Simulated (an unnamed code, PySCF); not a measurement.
Stretching the B1–H2 bond in BH3 (SMILES B) (multiplicity 1 held, fragments rigid). Energies count from the point at 1.189 Å.
Geometry at that point (charge 0, multiplicity 1):
```xyz
4

B      0.0000     0.0000     0.0000
H     -0.1273     1.1826    -0.0014
H     -0.9604    -0.7015    -0.0150
H      1.0877    -0.4811     0.0164
```

U- levels take the lowest unrestricted solution at each point, which mixes spins at long bonds. Active spaces are followed from a long bond inwards. Levels need not reach the same state.

Correlated levels freeze the cores. Rows in 3-21G, 6-31G* carry no dispersion term and start afresh at each structure (6-31G* with six Cartesian d functions). MP2/6-31G* freezes PySCF's default core.

Programs: unnamed code (Gaussian basis) for Hartree–Fock, density functionals and correlated methods; PySCF for 3-21G rows, 6-31G* rows.

Other levels give for the energy at R = 3.806 Å: U-PBE/cc-pVTZ 107.03; U-B3LYP/cc-pVTZ 110.29; U-wB97X-V/cc-pVTZ 111.83; FIC-MRCISD+Q on CASSCF(2,2)/cc-pVTZ 109.50 kcal/mol.

### Question
What do these common cheap choices give for the same quantity: R-HF/3-21G, R-HF/6-31G*, U-HF/6-31G*, R-BP86/6-31G*, R-B3LYP/6-31G*, U-B3LYP/6-31G*, R-MP2/6-31G*?

### Answer
R-HF/3-21G 186.59; R-HF/6-31G* 185.76; U-HF/6-31G* 89.42; R-BP86/6-31G* 134.58; R-B3LYP/6-31G* 146.94; U-B3LYP/6-31G* 111.54; R-MP2/6-31G* 143.66 kcal/mol. They span 89.42 to 186.59 kcal/mol.

Doubts at one or more of the structures used: a restricted determinant that unrestricted orbitals would lower (R-HF/3-21G, R-HF/6-31G*, R-BP86/6-31G*, R-B3LYP/6-31G*, R-MP2/6-31G*); a spin-contaminated determinant (U-HF/6-31G*, U-B3LYP/6-31G*, U-PBE/cc-pVTZ, U-B3LYP/cc-pVTZ, U-wB97X-V/cc-pVTZ).

The unnamed code is an electronic-structure program.
